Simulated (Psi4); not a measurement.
# C2F2O (SMILES O=C=C(F)F) at MP2/def2-SVPD

Aim: the vertical ionisation energy of C2F2O at MP2/def2-SVPD, from 2 runs. 

The results are computed with Psi4 1.11.

2 further runs of the same task are left out: 2 set aside as unsound or not needed.

### 1 The structure to begin with

C2F2O has 5 atoms, charge 0, and is taken as a singlet. SMILES: `O=C=C(F)F`. The shape is that of a GFN2-xTB optimisation.

Bond lengths: O1–C2 1.162 Å, C2–C3 1.308 Å, C3–F4 1.338 Å, C3–F5 1.338 Å. Angles: O1–C2–C3 180.0°, C2–C3–F4 123.6°, C2–C3–F5 123.6°, F4–C3–F5 112.8°.

### 2 A single-point energy at MP2/def2-SVPD

The input, c2f2o.in:

```
memory 1600 MB

molecule molecule1 {
  0 1
  O      0.745620    -0.901860     1.634620
  C      0.314460    -0.380840     0.689950
  C     -0.170060     0.205740    -0.373410
  F     -1.018650    -0.384370    -1.223640
  F      0.128630     1.461330    -0.727510
  symmetry c1
  no_reorient
  no_com
}

set {
  basis def2-SVPD
  reference rhf
  puream true
  e_convergence 1e-09
  d_convergence 1e-08
  scf_type pk
  num_frozen_docc 5
  mp2_type conv
}

energy('mp2')
```

Command:

```
$ psi4 -i c2f2o.in -o c2f2o.out -n 1
```

c2f2o.out:

```text
[...]
  Running in c1 symmetry.
[...]
  Nuclear repulsion =  155.583129242461922
[...]
  Multiplicity = 1
[...]
  Nalpha       = 19
  Nbeta        = 19
[...]
    Number of basis functions: 109
[...]
   @RHF iter   1:  -349.02457024517213   -6.26986e-01   4.37919e-03 ADIIS/DIIS
[...]
   @RHF iter  13:  -349.11723377592949   -7.38964e-13   2.32008e-09 DIIS
[...]
    Orbital Energies [Eh]
    ---------------------
    Doubly Occupied:
       1A    -26.365170     2A    -26.365148     3A    -20.671021
       4A    -11.448805     5A    -11.422909     6A     -1.686179
       7A     -1.628431     8A     -1.492327     9A     -1.085081
      10A     -0.875437    11A     -0.814573    12A     -0.785627
      13A     -0.772595    14A     -0.713025    15A     -0.706240
      16A     -0.688855    17A     -0.678204    18A     -0.628391
      19A     -0.390335
[...]
  @RHF Final Energy:  -349.11723377592949
   => Energetics <=
    Nuclear Repulsion Energy =            155.5831292424619221
    One-Electron Energy =                -790.9640183670219358
    Two-Electron Energy =                 286.2636553486304933
    Total Energy =                       -349.1172337759294919
[...]
 Multipole Moments:
 ------------------------------------------------------------------------------------
     Multipole            Electronic (a.u.)      Nuclear  (a.u.)        Total (a.u.)
 ------------------------------------------------------------------------------------
 L = 1.  Multiply by 2.5417464519 to convert [e a0] to [Debye]
 Dipole X            :          2.2420801           -2.2276470            0.0144331
 Dipole Y            :         -2.7150371            2.6969415           -0.0180955
 Dipole Z            :          4.9155106           -4.8833358            0.0321749
 Magnitude           :                                                    0.0396356
[...]
	SCS-MP2 Total Energy (a.u.)        :  -349.91105838623099
	SOS-MP2 Total Energy (a.u.)        :  -349.83532811909009
	SCSN-MP2 Total Energy (a.u.)       :  -349.51708958643366
[...]
	SOS-PI-MP2 Total Energy (a.u.)     :  -349.95501050961684
[...]
	MP2 Total Energy (a.u.)            :  -349.94283652998615
[...]
```

It took 8.1 s on 1 thread of Intel Xeon Platinum 8488C (Sapphire Rapids), shared host; peak memory 0.77 GiB.

### 3 The doublet cation, same level

The input, run.py:

```python
import numpy as np
from ase.calculators.psi4 import Psi4
from ase import Atoms

mol = Atoms(['O', 'C', 'C', 'F', 'F'], positions=[
    [0.745620, -0.901860, 1.634620],
    [0.314460, -0.380840, 0.689950],
    [-0.170060, 0.205740, -0.373410],
    [-1.018650, -0.384370, -1.223640],
    [0.128630, 1.461330, -0.727510],
])
calc = Psi4(atoms=mol, method='mp2', basis='def2-SVPD', memory='1600MB', num_threads=1, charge=1, multiplicity=2, label='calc', reference='uhf')
calc.psi4.set_options({'puream': True, 'e_convergence': 1e-09, 'd_convergence': 1e-08, 'scf_type': 'pk', 'num_frozen_docc': 5, 'mp2_type': 'conv', 'maxiter': 200})
mol.calc = calc

print(f'energy: {mol.get_potential_energy():.6f} eV')
```

Command:

```
$ python run.py
```

calc.dat:

```text
[...]
  Running in c1 symmetry.
[...]
  Nuclear repulsion =  155.583129242461922
[...]
  Multiplicity = 2
[...]
  Nalpha       = 19
  Nbeta        = 18
[...]
    Number of basis functions: 109
[...]
   @UHF iter   1:  -348.60329822157235   -2.05714e-01   5.43046e-03 ADIIS/DIIS
[...]
   @UHF iter  22:  -348.77468266797399   -4.26326e-12   6.17343e-09 DIIS
[...]
   @S^2 Observed:                8.652104210E-01
[...]
    Orbital Energies [Eh]
    ---------------------
    Alpha Occupied:
       1A    -26.645668     2A    -26.645648     3A    -21.052071
       4A    -11.807629     5A    -11.749997     6A     -1.963900
       7A     -1.900516     8A     -1.851182     9A     -1.436609
      10A     -1.152897    11A     -1.108408    12A     -1.090674
      13A     -1.085711    14A     -1.030248    15A     -0.987223
      16A     -0.985829    17A     -0.975802    18A     -0.950457
      19A     -0.752030
    Alpha Virtual:
      20A     -0.245314    21A     -0.114625    22A     -0.113231
      23A     -0.065609    24A     -0.028044    25A     -0.024827
[...]
  @UHF Final Energy:  -348.77468266797399
   => Energetics <=
    Nuclear Repulsion Energy =            155.5831292424619221
    One-Electron Energy =                -779.6584423633411234
    Two-Electron Energy =                 275.3006304529051818
    Total Energy =                       -348.7746826679739911
  UHF NO Occupations:
  HONO-2 :   17  A 1.9747761
  HONO-1 :   18  A 1.9711702
[...]
 Multipole Moments:
 ------------------------------------------------------------------------------------
     Multipole            Electronic (a.u.)      Nuclear  (a.u.)        Total (a.u.)
 ------------------------------------------------------------------------------------
 L = 1.  Multiply by 2.5417464519 to convert [e a0] to [Debye]
 Dipole X            :         -0.3856827            0.7647652            0.3790824
 Dipole Y            :          0.4660856           -0.9253591           -0.4592735
 Dipole Z            :         -0.8454424            1.6765656            0.8311232
 Magnitude           :                                                    1.0224487
[...]
	SCS-MP2 Total Energy (a.u.)        :  -349.54064393975585
	SOS-MP2 Total Energy (a.u.)        :  -349.46554093872550
	SCSN-MP2 Total Energy (a.u.)       :  -349.17122651341418
[...]
	SOS-PI-MP2 Total Energy (a.u.)     :  -349.58068398385075
[...]
	MP2 Total Energy (a.u.)            :  -349.57570689669126
[...]
```

On the terminal:

```text
energy: -9512.439505 eV
```

It took 11 s on 1 thread of Intel Xeon Platinum 8488C (Sapphire Rapids), shared host; peak memory 0.78 GiB.

### 4 Summary of results

At MP2/def2-SVPD, 5 core orbitals frozen:

| quantity | value |
| --- | --- |
| singlet C2F2O: total energy | -349.94284 Eh |
| singlet C2F2O: HOMO energy (Hartree–Fock orbitals) | -10.62 eV |
| singlet C2F2O: LUMO energy (Hartree–Fock orbitals) | 1.58 eV |
| singlet C2F2O: HOMO–LUMO gap (Hartree–Fock orbitals) | 12.20 eV |
| singlet C2F2O: correlation energy (5 core orbitals frozen) | -825.6 mEh |
| doublet cation: total energy | -349.57571 Eh |
| doublet cation: HOMO energy (Hartree–Fock orbitals) (highest over α and β) | -20.46 eV |
| doublet cation: LUMO energy (Hartree–Fock orbitals) (lowest over α and β) | -8.05 eV |
| doublet cation: correlation energy (5 core orbitals frozen) | -801.0 mEh |
| doublet cation: ⟨S²⟩ of the reference determinant | 0.865 |
| vertical ionisation energy (to the doublet cation) | 9.990 eV |

The vertical ionisation energy comes to 9.99 eV (964 kJ/mol). ⟨S²⟩ (doublet cation) is 0.87 where a pure doublet has 0.75: the reference is spin-contaminated.
